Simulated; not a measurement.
Two isomers of C3H5NO: A = `CC(O)C#N`, B = `NC#CCO`.

Isolated molecules relaxed with PBE0-D4/def2-TZVP; ΔE leaves out vibrations. CCSD(T)/CBS is the MP2 limit (def2-TZVPP, def2-QZVPP) plus CCSD(T) − MP2 in def2-TZVPP, frozen cores. Functionals use def2-TZVPP. B3LYP here is the variant with VWN-RPA as its local correlation; programs differ in this. Each species was taken in one conformer, which may not be the lowest.

A:

```xyz
10

C     1.184   -0.084   -0.097
C    -0.260    0.242    0.224
O    -0.722    1.164   -0.735
C    -1.089   -0.975    0.229
N    -1.757   -1.910    0.239
H     1.589   -0.789    0.630
H     1.255   -0.519   -1.094
H     1.768    0.837   -0.069
H    -0.321    0.667    1.236
H    -1.645    1.367   -0.562
```

B:

```xyz
10

N    -0.2159    2.1648   -1.0838
C    -0.0691    1.0362   -0.3769
C     0.0358   -0.0036    0.2243
C     0.1793   -1.2809    0.8993
O    -0.3712   -2.3804    0.1951
H     0.6336    2.6557   -1.3153
H    -0.9567    2.7797   -0.7843
H     1.2457   -1.4486    1.1086
H    -0.3321   -1.2568    1.8657
H    -0.1495   -2.2661   -0.7328
```

(1) Which is lower in electronic energy at CCSD(T)/CBS, and by how much? (Estimate.)

(2) Give E(B) − E(A) in kcal/mol with PBE0-D4, PBE-D4, LDA (SPW92), MP2/def2-TZVPP, B2PLYP, CCSD(T)/def2-SVP, B3LYP. (Best estimate.)

(3) Does the order hold for the free energy at 298.15 K (harmonic terms from PBE0-D4)? (Estimate.)

Largest T1 diagnostic: 0.012.

Results:

(1) The program gave: A, by 38.1 kcal/mol.

(2) Computed: PBE0-D4 33.5, PBE-D4 32.8, LDA (SPW92) 27.7, MP2/def2-TZVPP 39.9, B2PLYP 37.0, CCSD(T)/def2-SVP 43.6, B3LYP 34.1. None reverses the order clearly.

(3) The program gave: Yes: G(B) − G(A) = +37.5 kcal/mol, for one conformer each.

From BLYP to BHLYP (50 % exact exchange), in def2-TZVPP and without D4, E(B) − E(A) moves by +1.8 kcal/mol. Leaving LDA and LC-ωPBE aside and taking each functional with its dispersion term where it has one, the values, not all of them listed here, spread over 5.0 kcal/mol, from PBE-D4 to ωB97X-V. LDA lies −4.7 kcal/mol from PBE without D4.

Wall times of runs on species here (10 atoms): LC-wPBE/def2-TZVPP single point (2 runs), 3 to 3.3 s each; PBE-D4/def2-TZVPP single point (2 runs), 3.3 to 3.4 s each; CCSD(T)/def2-SVP single point (2 runs), 6 to 6.5 s each; MP2/def2-QZVPP single point (2 runs), 26 to 30 s each; PBE0-D4/def2-TZVP relaxation (2 runs), 33 to 44 s each; PBE0-D4/def2-TZVP vibrational analysis (2 runs), 2.7 to 3 min each. They ran on 2 threads of Arm Neoverse V1. The hosts were shared with other jobs. The program was a development build.
